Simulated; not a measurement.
C4H7N can be A, `CC#CNC`, or B, `C=C=C(C)N`.

Computed with an electronic-structure code on PBE0-D4/def2-TZVP structures; ΔE is electronic, products minus reactants. CBS: MP2 limit from def2 TZ/QZ plus the TZ coupled-cluster correction, frozen cores. DFT in def2-TZVPP. B3LYP here is the variant with VWN-RPA as its local correlation; programs differ in this. One conformer a species, not always the lowest.

Problem. Which isomer does CCSD(T)/CBS put lower? Give the gap. (Best estimate.)

Solution. The calculation gave: B, by 10.8 kcal/mol.

Problem. Give E(B) − E(A) in kcal/mol with B3LYP-D4, B2PLYP, CCSD/def2-TZVPP, MP2/def2-TZVPP, ωB97M-V, B3LYP, PBE-D4. (Best estimate.)

Solution. Computed: B3LYP-D4 -11.5, B2PLYP -9.5, CCSD/def2-TZVPP -9.9, MP2/def2-TZVPP -8.1, ωB97M-V -10.9, B3LYP -10.6, PBE-D4 -12.7. None reverses the order clearly.

Largest T1 diagnostic: 0.012.

From PBE to PBE0 (25 % exact exchange), in def2-TZVPP and without D4, E(B) − E(A) moves by +1.2 kcal/mol. In def2-TZVPP, CCSD(T) changes the Hartree–Fock value by −3.7 kcal/mol (the triples alone add −0.8 kcal/mol) and MP2 changes it by −1.1 kcal/mol.

Wall-clock times of runs on species here (12 atoms): PBE-D4/def2-TZVPP single point (2 runs), 1.6 to 1.9 s each; CCSD(T)/def2-TZVPP single point (2 runs), 79 s to 2 min each. They ran on 4 threads of Arm Neoverse V2 or Intel Xeon Platinum 8581C. The hosts were shared, so the times are rough. The program was a development build.
